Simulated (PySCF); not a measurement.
methanidylidynesulfanium (CS), SMILES [C-]#[S+]. Heavy atoms are numbered as in [C-:1]#[S+:2].

Geometry: B3LYP-D3(BJ)/def2-TZVPD.

Calculation: PBE/def2-TZVPD (PySCF).

Mulliken values depend strongly on the basis, most of all with diffuse functions as here. ESP charges are fitted to the potential on shells at 1.4 to 2.0 van der Waals radii. Atomic charges (e), one atom of each kind:

| atom | meta-Löwdin | Mulliken | IAO | ESP fit |
|---|---|---|---|---|
| C1 | -0.26 | 0.05 | -0.30 | ? |
| S2 | 0.26 | -0.05 | 0.30 | ? |

### Question
Complete the blanks. (The exact figures need the calculation; the answer reports its results.)

### Answer

- C1, ESP fit: -0.27
- S2, ESP fit: 0.27
